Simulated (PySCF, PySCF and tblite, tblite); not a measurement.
# 2-oxetanone (C₃H₄O₂): a scan of ring puckering, part 4 of 4

PySCF and tblite. Atoms count from 0. The steps go on from the part before.

### Step 23. Couplings, coordinate held at -13.8: B3LYP/6-31G*+pcJ-1

The job: settings as JSON, then the geometry in Å.

```
{"job": {"kind": "j", "xc": "B3LYP", "basis": {"default": "6-31G*", "H": "pcJ-1"}, "nuclei": ["H"], "every": 1, "pop": false}, "charge": 0, "multiplicity": 1}
O      2.141634     0.908876    -0.249271
C      1.022878     0.573056    -0.050749
C      0.259246    -0.730777     0.087924
C     -0.947649     0.202693    -0.059806
O     -0.089808     1.336116     0.171015
H      0.364857    -1.147166     1.085385
H      0.421868    -1.499970    -0.662117
H     -1.371781     0.239707    -1.063480
H     -1.738045     0.137983     0.689143
```

Standard output:

```text
coarse grid: 7912 points
cycle   1  E = -267.0240529884  dE =  9.533e-01  |g| = 9.299e-01  |ddm| = 2.876e+00
cycle   2  E = -266.5484713773  dE =  4.756e-01  |g| = 1.829e+00  |ddm| = 2.178e+00
cycle   3  E = -267.1748329693  dE = -6.264e-01  |g| = 2.835e-01  |ddm| = 1.637e+00
cycle   4  E = -267.1895919025  dE = -1.476e-02  |g| = 1.093e-01  |ddm| = 2.847e-01
cycle   5  E = -267.1915781762  dE = -1.986e-03  |g| = 3.149e-02  |ddm| = 8.651e-02
cycle   6  E = -267.1918050745  dE = -2.269e-04  |g| = 5.217e-03  |ddm| = 2.742e-02
cycle   7  E = -267.1918103374  dE = -5.263e-06  |g| = 1.481e-03  |ddm| = 4.414e-03
final grid: 77528 points
cycle   8  E = -267.1503143939  dE = -1.799e-05  |g| = 6.070e-03  |ddm| = 1.540e-02
cycle   9  E = -267.1503000291  dE =  1.436e-05  |g| = 1.040e-02  |ddm| = 1.228e-02
cycle  10  E = -267.1503222444  dE = -2.222e-05  |g| = 1.745e-03  |ddm| = 8.273e-03
cycle  11  E = -267.1503228245  dE = -5.800e-07  |g| = 3.179e-04  |ddm| = 1.338e-03
cycle  12  E = -267.1503228401  dE = -1.559e-08  |g| = 1.383e-04  |ddm| = 3.237e-04
cycle  13  E = -267.1503228437  dE = -3.589e-09  |g| = 2.374e-05  |ddm| = 1.074e-04
cycle  14  E = -267.1503228438  dE = -1.206e-10  |g| = 7.181e-06  |ddm| = 2.615e-05
converged SCF energy = -267.1503228438

Indirect spin-spin couplings (Hz)
  i      j    bonds     total        FC       PSO       DSO        SD
  5 H    6 H    2    -15.493   -15.056     2.126    -2.564         -
  5 H    7 H    3      5.940     6.846     1.841    -2.747         -
  5 H    8 H    3      8.266     8.236     0.164    -0.134         -
  6 H    7 H    3      5.019     5.030     0.211    -0.222         -
  6 H    8 H    3      1.735     2.432     1.452    -2.148         -
  7 H    8 H    2     -5.476    -4.941     2.001    -2.536         -
```

Wall time 8.8 s (1 thread of Intel Xeon at 2.70GHz, shared host); peak memory 0.5 GiB.

Key values: HOMO -7.65 eV, LUMO 0.11 eV; dipole 3.87 D.

### Step 24. Couplings, coordinate held at -0: B3LYP/6-31G*+pcJ-1

The job: settings as JSON, then the geometry in Å.

```
{"job": {"kind": "j", "xc": "B3LYP", "basis": {"default": "6-31G*", "H": "pcJ-1"}, "nuclei": ["H"], "every": 1, "pop": false}, "charge": 0, "multiplicity": 1}
O      2.167789     0.912133     0.004181
C      1.028382     0.582832    -0.014398
C      0.258506    -0.724140     0.076019
C     -0.956140     0.199996    -0.064969
O     -0.087837     1.345983    -0.135246
H      0.359805    -1.243163     1.025289
H      0.436305    -1.415836    -0.742698
H     -1.538677     0.095525    -0.980795
H     -1.615785     0.262392     0.800805
```

Standard output:

```text
coarse grid: 7912 points
cycle   1  E = -267.0287497560  dE =  9.514e-01  |g| = 9.274e-01  |ddm| = 2.877e+00
cycle   2  E = -266.5495010950  dE =  4.792e-01  |g| = 1.830e+00  |ddm| = 2.180e+00
cycle   3  E = -267.1774383426  dE = -6.279e-01  |g| = 2.944e-01  |ddm| = 1.651e+00
cycle   4  E = -267.1934891360  dE = -1.605e-02  |g| = 1.085e-01  |ddm| = 2.889e-01
cycle   5  E = -267.1954354107  dE = -1.946e-03  |g| = 3.153e-02  |ddm| = 8.483e-02
cycle   6  E = -267.1956641300  dE = -2.287e-04  |g| = 5.242e-03  |ddm| = 2.730e-02
cycle   7  E = -267.1956694717  dE = -5.342e-06  |g| = 1.469e-03  |ddm| = 4.422e-03
final grid: 77528 points
cycle   8  E = -267.1543389082  dE = -1.801e-05  |g| = 6.383e-03  |ddm| = 1.577e-02
cycle   9  E = -267.1543217968  dE =  1.711e-05  |g| = 1.122e-02  |ddm| = 1.307e-02
cycle  10  E = -267.1543474436  dE = -2.565e-05  |g| = 1.842e-03  |ddm| = 8.881e-03
cycle  11  E = -267.1543480950  dE = -6.515e-07  |g| = 3.200e-04  |ddm| = 1.385e-03
cycle  12  E = -267.1543481109  dE = -1.590e-08  |g| = 1.363e-04  |ddm| = 3.185e-04
cycle  13  E = -267.1543481144  dE = -3.499e-09  |g| = 2.237e-05  |ddm| = 1.033e-04
cycle  14  E = -267.1543481145  dE = -1.082e-10  |g| = 7.173e-06  |ddm| = 2.586e-05
converged SCF energy = -267.1543481145

Indirect spin-spin couplings (Hz)
  i      j    bonds     total        FC       PSO       DSO        SD
  5 H    6 H    2    -17.200   -16.790     2.117    -2.527         -
  5 H    7 H    3      3.857     4.662     1.654    -2.460         -
  5 H    8 H    3      7.036     6.997     0.131    -0.092         -
  6 H    7 H    3      6.991     6.957     0.139    -0.105         -
  6 H    8 H    3      3.809     4.613     1.651    -2.454         -
  7 H    8 H    2     -6.615    -6.089     2.010    -2.535         -
```

Run time: 6.8 s. Hardware: 1 thread of Intel Xeon at 2.70GHz, shared host; peak memory 0.5 GiB.

This run: HOMO -7.61 eV, LUMO 0.24 eV; dipole 3.98 D.

### Step 25. Couplings, coordinate held at 13.8: B3LYP/6-31G*+pcJ-1

The job: settings as JSON, then the geometry in Å.

```
{"job": {"kind": "j", "xc": "B3LYP", "basis": {"default": "6-31G*", "H": "pcJ-1"}, "nuclei": ["H"], "every": 1, "pop": false}, "charge": 0, "multiplicity": 1}
O      2.120899     0.951402     0.242698
C      1.019928     0.577269     0.015802
C      0.259809    -0.735241     0.059129
C     -0.947105     0.200547    -0.071589
O     -0.063650     1.277414    -0.437074
H      0.351721    -1.349630     0.950717
H      0.444093    -1.329583    -0.830959
H     -1.672635    -0.007685    -0.858745
H     -1.453784     0.421421     0.867928
```

Standard output:

```text
coarse grid: 7912 points
cycle   1  E = -267.0240920022  dE =  9.544e-01  |g| = 9.298e-01  |ddm| = 2.876e+00
cycle   2  E = -266.5489798958  dE =  4.751e-01  |g| = 1.829e+00  |ddm| = 2.179e+00
cycle   3  E = -267.1748366847  dE = -6.259e-01  |g| = 2.833e-01  |ddm| = 1.638e+00
cycle   4  E = -267.1895787183  dE = -1.474e-02  |g| = 1.093e-01  |ddm| = 2.846e-01
cycle   5  E = -267.1915634113  dE = -1.985e-03  |g| = 3.150e-02  |ddm| = 8.654e-02
cycle   6  E = -267.1917903815  dE = -2.270e-04  |g| = 5.212e-03  |ddm| = 2.743e-02
cycle   7  E = -267.1917956330  dE = -5.251e-06  |g| = 1.481e-03  |ddm| = 4.411e-03
final grid: 77528 points
cycle   8  E = -267.1502985577  dE = -1.788e-05  |g| = 6.273e-03  |ddm| = 1.584e-02
cycle   9  E = -267.1502827964  dE =  1.576e-05  |g| = 1.084e-02  |ddm| = 1.266e-02
cycle  10  E = -267.1503068785  dE = -2.408e-05  |g| = 1.835e-03  |ddm| = 8.655e-03
cycle  11  E = -267.1503075223  dE = -6.439e-07  |g| = 3.200e-04  |ddm| = 1.393e-03
cycle  12  E = -267.1503075383  dE = -1.595e-08  |g| = 1.373e-04  |ddm| = 3.235e-04
cycle  13  E = -267.1503075418  dE = -3.505e-09  |g| = 2.365e-05  |ddm| = 1.044e-04
cycle  14  E = -267.1503075419  dE = -1.227e-10  |g| = 7.213e-06  |ddm| = 2.686e-05
converged SCF energy = -267.1503075419

Indirect spin-spin couplings (Hz)
  i      j    bonds     total        FC       PSO       DSO        SD
  5 H    6 H    2    -15.456   -15.017     2.128    -2.567         -
  5 H    7 H    3      1.736     2.433     1.452    -2.149         -
  5 H    8 H    3      5.026     5.037     0.211    -0.222         -
  6 H    7 H    3      8.278     8.248     0.164    -0.133         -
  6 H    8 H    3      5.939     6.845     1.841    -2.747         -
  7 H    8 H    2     -5.529    -4.995     2.000    -2.534         -
```

Wall time 7.2 s (1 thread of Intel Xeon at 2.70GHz, shared host); peak memory 0.5 GiB.

In short: HOMO -7.65 eV, LUMO 0.11 eV; dipole 3.87 D.

### Step 26. Couplings, coordinate held at 27: B3LYP/6-31G*+pcJ-1

The job: settings as JSON, then the geometry in Å.

```
{"job": {"kind": "j", "xc": "B3LYP", "basis": {"default": "6-31G*", "H": "pcJ-1"}, "nuclei": ["H"], "every": 1, "pop": false}, "charge": 0, "multiplicity": 1}
O      1.994314     1.027579     0.468417
C      0.999024     0.560078     0.038963
C      0.267860    -0.760290     0.028018
C     -0.917262     0.213148    -0.067408
O     -0.033649     1.161526    -0.692451
H      0.360430    -1.433710     0.877835
H      0.427804    -1.282183    -0.909224
H     -1.753379    -0.052468    -0.716992
H     -1.276583     0.574948     0.896018
```

Standard output:

```text
coarse grid: 7912 points
cycle   1  E = -267.0068830616  dE =  9.614e-01  |g| = 9.386e-01  |ddm| = 2.870e+00
cycle   2  E = -266.5352930592  dE =  4.716e-01  |g| = 1.836e+00  |ddm| = 2.170e+00
cycle   3  E = -267.1643351781  dE = -6.290e-01  |g| = 2.491e-01  |ddm| = 1.594e+00
cycle   4  E = -267.1753222085  dE = -1.099e-02  |g| = 1.118e-01  |ddm| = 2.696e-01
cycle   5  E = -267.1774360045  dE = -2.114e-03  |g| = 3.153e-02  |ddm| = 9.093e-02
cycle   6  E = -267.1776596439  dE = -2.236e-04  |g| = 5.120e-03  |ddm| = 2.745e-02
cycle   7  E = -267.1776646667  dE = -5.023e-06  |g| = 1.477e-03  |ddm| = 4.353e-03
final grid: 77528 points
cycle   8  E = -267.1365744426  dE = -1.583e-05  |g| = 6.725e-03  |ddm| = 1.514e-02
cycle   9  E = -267.1365550176  dE =  1.943e-05  |g| = 1.196e-02  |ddm| = 1.359e-02
cycle  10  E = -267.1365839166  dE = -2.890e-05  |g| = 1.720e-03  |ddm| = 9.253e-03
cycle  11  E = -267.1365844817  dE = -5.651e-07  |g| = 3.422e-04  |ddm| = 1.334e-03
cycle  12  E = -267.1365845002  dE = -1.853e-08  |g| = 1.455e-04  |ddm| = 3.572e-04
cycle  13  E = -267.1365845042  dE = -4.040e-09  |g| = 2.318e-05  |ddm| = 1.172e-04
cycle  14  E = -267.1365845044  dE = -1.156e-10  |g| = 7.335e-06  |ddm| = 2.655e-05
converged SCF energy = -267.1365845044

Indirect spin-spin couplings (Hz)
  i      j    bonds     total        FC       PSO       DSO        SD
  5 H    6 H    2    -11.817   -11.331     2.140    -2.626         -
  5 H    7 H    3      0.355     0.964     1.283    -1.892         -
  5 H    8 H    3      2.889     2.976     0.339    -0.426         -
  6 H    7 H    3      8.825     8.830     0.239    -0.243         -
  6 H    8 H    3      7.616     8.583     1.963    -2.930         -
  7 H    8 H    2     -3.779    -3.242     1.966    -2.503         -
```

Run time: 7.2 s. Hardware: 1 thread of Intel Xeon at 2.70GHz, shared host; peak memory 0.5 GiB.

Key values: HOMO -7.77 eV, LUMO -0.11 eV; dipole 3.59 D.

### Step 27. The scan in numbers

The job: settings as JSON, then the geometry in Å.

```
{"job": {"smiles": "O=C1CCO1", "charge": 0, "mult": 1, "motion": "ring puckering", "what": "4-membered ring", "atoms": [1, 2, 3, 4], "ring": [1, 2, 3, 4], "study": "scan", "drives": [{"terms": [["t", [1, 2, 3, 4], 1]], "values": [-40, -32, -24, -16, -8, 0, 8, 16, 24, 32, 40]}], "seed": 379, "jobs": [{"kind": "nmr", "xc": "PBE0", "basis": "pcSseg-1", "every": 1}, {"kind": "j", "xc": "B3LYP", "basis": {"default": "6-31G*", "H": "pcJ-1"}, "nuclei": ["H"], "every": 1}], "xc": "PBE0", "basis": "pcSseg-1", "kind": "scan"}, "charge": 0, "multiplicity": 1}
O      2.163723     0.910779     0.002390
C      1.024291     0.581346    -0.014216
C      0.254241    -0.725217     0.079186
C     -0.960327     0.198613    -0.064563
O     -0.091827     1.344333    -0.136304
H      0.353832    -1.243204     1.029062
H      0.432757    -1.416846    -0.739503
H     -1.541395     0.092271    -0.981022
H     -1.621734     0.263918     0.799789
```

Standard output:

```text
coordinate    xTB      DFT (kcal/mol)
   -33.60   17.397   18.329
   -27.00   10.816   11.065
   -20.40    5.897    5.896
   -13.80    2.556    2.509
    -7.00    0.629    0.611
    -0.00    0.000    0.000
     7.00    0.628    0.608
    13.80    2.558    2.516
    20.50    5.902    5.896
    27.00   10.807   11.051
    33.60   17.398   18.336
```

Shieldings (ppm) of atoms that vary much, hydrogens weighed ten times:

```tsv
coordinate (°)	DFT energy (kcal/mol)	O0	H6	H5	O4	H8
-33.6	18.33	-82.3	29.04	27.98	54.5	27.45
-27.0	11.06	-97.7	29.02	27.97	53.6	27.54
-20.4	5.90	-103.1	28.92	27.99	51.0	27.58
-13.8	2.51	-103.3	28.76	28.04	48.2	27.57
-7.0	0.61	-102.2	28.56	28.16	46.3	27.56
0.0	0.00	-101.9	28.34	28.34	45.4	27.53
7.0	0.61	-102.3	28.16	28.55	46.1	27.53
13.8	2.52	-103.3	28.05	28.76	48.4	27.58
20.5	5.90	-103.0	28.00	28.93	50.9	27.68
27.0	11.05	-97.8	27.97	29.01	53.6	27.87
33.6	18.34	-82.4	27.98	29.04	54.5	28.10
```

Couplings (Hz) that vary most:

```tsv
coordinate (°)	H6–H8	H5–H7	H5–H6	H5–H8	H6–H7	H7–H8
-33.6	0.0	8.2	-9.6	8.9	1.9	-3.9
-27.0	0.4	7.6	-11.8	8.8	2.9	-3.8
-20.4	0.9	6.9	-13.8	8.6	3.9	-4.5
-13.8	1.7	5.9	-15.5	8.3	5.0	-5.5
-7.0	2.7	4.9	-16.7	7.7	6.1	-6.4
0.0	3.8	3.9	-17.2	7.0	7.0	-6.6
7.0	4.9	2.7	-16.7	6.1	7.7	-6.3
13.8	5.9	1.7	-15.5	5.0	8.3	-5.5
20.5	6.9	0.9	-13.8	3.9	8.6	-4.5
27.0	7.6	0.4	-11.8	2.9	8.8	-3.8
33.6	8.2	0.0	-9.6	1.9	8.9	-3.8
```

### Step 28. What came out

What follows sums up all 4 parts.

| quantity | value |
| --- | --- |
| energy range along the scan | DFT 18.34, xTB 17.40 kcal/mol |
| range of σ(O0) | -103.3 to -82.3 ppm |

**Reading.** The coupling H6–H8 swings from 0.0 to 8.2 Hz along the coordinate. The DFT energy changes by 18.34 kcal/mol over the points computed, against kT of 0.59 kcal/mol at 298 K.
